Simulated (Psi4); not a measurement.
# SO2 (sulfur dioxide): SCAN/cc-pV(T+d)Z (sweep point 4)

Aim: the energy change on altering one bond length of SO2 (sulfur dioxide) at SCAN/cc-pV(T+d)Z (sweep point 4), from 2 runs. 

The results are computed with Psi4 1.11.

**1. The system as given**

SO2: 3 atoms, total charge 0, spin state singlet. SMILES: `O=S=O`. The coordinates come from a GFN2-xTB relaxation.

Bond lengths: O1–S2 1.434 Å, S2–O3 1.434 Å. Angles: O1–S2–O3 116.4°.

**2. The energy at SCAN/cc-pV(T+d)Z (sweep point 4)**

The input, job.dat:

```
memory 1600 MB

molecule {
  O     -0.970250     0.629650    -0.459050
  S      0.280030     0.371410     0.194090
  O      0.690220    -1.001060     0.264960
  units angstrom
  symmetry c1
}

set basis cc-pV(T+d)Z
set puream true
set scf_type pk
set dft_radial_points 99
set dft_spherical_points 590

e, wfn = energy('scan', return_wfn=True)
```

Run with:

```console
$ psi4 -n 1 job.dat job.out
```

job.out:

```text
[...]
  Running in c1 symmetry.
[...]
  Nuclear repulsion =  108.356578885425023
[...]
  Multiplicity = 1
[...]
  Nalpha       = 16
  Nbeta        = 16
[...]
    Number of basis functions: 99
[...]
   @RKS iter   1:  -548.42325208815646    2.31450e-01   8.91731e-03 ADIIS/DIIS
[...]
   @RKS iter   9:  -548.69266252134548   -7.57359e-09   2.36521e-07 DIIS
[...]
    Orbital Energies [Eh]
    ---------------------
    Doubly Occupied:
       1A    -88.721609     2A    -19.003906     3A    -19.003885
       4A     -8.014182     5A     -5.960817     6A     -5.958306
       7A     -5.954271     8A     -1.111763     9A     -1.019665
      10A     -0.601764    11A     -0.465988    12A     -0.458303
      13A     -0.457249    14A     -0.350345    15A     -0.324830
      16A     -0.306545
[...]
  @RKS Final Energy:  -548.69266252134548
   => Energetics <=
    Nuclear Repulsion Energy =            108.3565788854250229
    One-Electron Energy =                -971.2649442360611829
    Two-Electron Energy =                 357.1025086291593880
    DFT Exchange-Correlation Energy =     -42.8868057998687320
    Empirical Dispersion Energy =           0.0000000000000000
    VV10 Nonlocal Energy =                  0.0000000000000000
    Total Energy =                       -548.6926625213454827
[...]
 Multipole Moments:
 ------------------------------------------------------------------------------------
     Multipole            Electronic (a.u.)      Nuclear  (a.u.)        Total (a.u.)
 ------------------------------------------------------------------------------------
 L = 1.  Multiply by 2.5417464519 to convert [e a0] to [Debye]
 Dipole X            :          0.4485136            0.0042658            0.4527794
 Dipole Y            :          0.4943855            0.0046990            0.4990844
 Dipole Z            :         -0.0000000            0.0000000           -0.0000000
 Magnitude           :                                                    0.6738653
[...]
```

It took 13 s on 1 thread of Intel Xeon 6975P-C (Granite Rapids), shared host; peak memory 0.93 GiB.

**3. The distorted shape at the same level**

The input, o2s.in:

```
memory 1.6 GB

molecule {
  0 1
  O     -1.175342     1.315874    -0.494484
  S      0.074938     1.057634     0.158656
  O      0.690220    -1.001060     0.264960
  symmetry c1
}

set {
  reference rks
  puream true
  scf_type pk
  dft_radial_points 99
  dft_spherical_points 590
}

result = energy('scan/cc-pV(T+d)Z')
```

Run with:

```console
$ psi4 o2s.in o2s.out -n 1
```

o2s.out:

```text
[...]
  Running in c1 symmetry.
[...]
  Nuclear repulsion =   89.750320320772587
[...]
  Multiplicity = 1
[...]
  Nalpha       = 16
  Nbeta        = 16
[...]
    Number of basis functions: 99
[...]
   @RKS iter   1:  -547.83817562401100    1.87694e-01   1.19060e-02 ADIIS/DIIS
[...]
   @RKS iter  13:  -548.52537212420418   -1.66381e-07   8.35652e-07 DIIS
[...]
    Orbital Energies [Eh]
    ---------------------
    Doubly Occupied:
       1A    -88.741302     2A    -19.061256     3A    -18.992567
       4A     -8.035584     5A     -5.979872     6A     -5.979837
       7A     -5.977814     8A     -1.114592     9A     -0.854848
      10A     -0.664429    11A     -0.465835    12A     -0.462139
      13A     -0.457090    14A     -0.301413    15A     -0.278328
      16A     -0.252054
[...]
  @RKS Final Energy:  -548.52537212420418
   => Energetics <=
    Nuclear Repulsion Energy =             89.7503203207725875
    One-Electron Energy =                -934.0896355161684141
    Two-Electron Energy =                 338.4017518864501426
    DFT Exchange-Correlation Energy =     -42.5878088152585832
    Empirical Dispersion Energy =           0.0000000000000000
    VV10 Nonlocal Energy =                  0.0000000000000000
    Total Energy =                       -548.5253721242041820
[...]
 Multipole Moments:
 ------------------------------------------------------------------------------------
     Multipole            Electronic (a.u.)      Nuclear  (a.u.)        Total (a.u.)
 ------------------------------------------------------------------------------------
 L = 1.  Multiply by 2.5417464519 to convert [e a0] to [Debye]
 Dipole X            :          0.0704049            0.0034388            0.0738437
 Dipole Y            :          1.1971431            0.0075930            1.2047361
 Dipole Z            :         -0.0000000           -0.0000000           -0.0000000
 Magnitude           :                                                    1.2069970
[...]
```

Wall time 16 s (1 thread of Intel Xeon 6975P-C (Granite Rapids), shared host); peak memory 0.91 GiB.

**4. Results**

Level: SCAN/cc-pV(T+d)Z (sweep point 4).

| quantity | value |
| --- | --- |
| first shape: total energy | -548.69266 Eh |
| first shape: dipole moment | 1.71 D |
| first shape: HOMO energy | -8.34 eV |
| first shape: LUMO energy | -4.31 eV |
| first shape: HOMO–LUMO gap | 4.03 eV |
| distorted shape: total energy | -548.52537 Eh |
| distorted shape: dipole moment | 3.07 D |
| distorted shape: HOMO energy | -6.86 eV |
| distorted shape: LUMO energy | -6.11 eV |
| distorted shape: HOMO–LUMO gap | 0.74 eV |
| energy change with the S2–O3 bond stretched from 1.434 to 2.151 Å | 4.552 eV |

**Reading.** With the S2–O3 bond stretched from 1.434 to 2.151 Å the energy rises by 4.55 eV (105 kcal/mol). The first shape isn't relaxed at this level, so the change isn't measured from a minimum. A restricted reference can't describe the breaking bond well at this length.
